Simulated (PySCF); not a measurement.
**One molecule, a ladder of functionals, a line**

Molecule: `FC(=CF)F`, C$_{2}$HF$_{3}$.

Mapped SMILES: `[F:1][CH:2]=[C:3]([F:4])[F:5]` (H(Xn): hydrogen on atom n).

GIAO shieldings (ppm, equivalent atoms averaged) in PySCF 2.14.0 with density-fitted response routines on the PBE0-D3(BJ)/def2-SVP geometry, basis pcSseg-2, gas phase, non-relativistic:

| functional | exact exchange (%) | σ(F4) | σ(F5) | σ(F1) | σ(C3) |
| --- | --- | --- | --- | --- | --- |
| BLYP | 0 | 255.7 | 286.7 | 370.3 | 2.1 |
| BP86 | 0 | 256.9 | 287.8 | 372.5 | 8.5 |
| PBE | 0 | 255.2 | 286.2 | 371.7 | 8.2 |
| PBE0 | 25 | 274.1 | 305.3 | 389.5 | 14.2 |
| mPW1PW91 | 25 | 274.5 | 305.5 | 389.0 | 13.4 |
| BHandHLYP | 50 | 291.5 | 322.7 | 404.4 | 14.7 |
| HF | 100 | 320.3 | 351.1 | 430.7 | 29.3 |

Task: Fit each shielding as a line in the percentage of exact exchange.

Result: σ(F4) = 256.9 + 0.65 x (rms 1.4 ppm); σ(F5) = 287.9 + 0.65 x (rms 1.5 ppm); σ(F1) = 372.6 + 0.60 x (rms 1.6 ppm); σ(C3) = 6.6 + 0.22 x (rms 2.4 ppm). The functionals also differ in their semilocal parts, which the line can't hold; Hartree–Fock has no correlation at all.

Task: What does the line predict for B3LYP (20 %), and what does the run give?

Result: σ(F4): 269.9 predicted, 271.2 computed; σ(F5): 300.9 predicted, 302.3 computed; σ(F1): 384.6 predicted, 385.1 computed; σ(C3): 11.0 predicted, 7.2 computed ppm.

Run times: 8 timed runs behind this (inputs of 6 atoms) needed 4.9 to 16 s of wall time each (median 12 s), on one thread of Arm Neoverse N1 or Arm Neoverse V1. Of these: HF/pcSseg-2 NMR shielding, 4.9 s; mPW1PW91/pcSseg-2 NMR shielding, 9.7 s; PBE/pcSseg-2 NMR shielding, 15 s; BHandHLYP/pcSseg-2 NMR shielding, 16 s. The times give a sense of scale, and aren't a controlled comparison. The hosts were shared, so the times are rough.
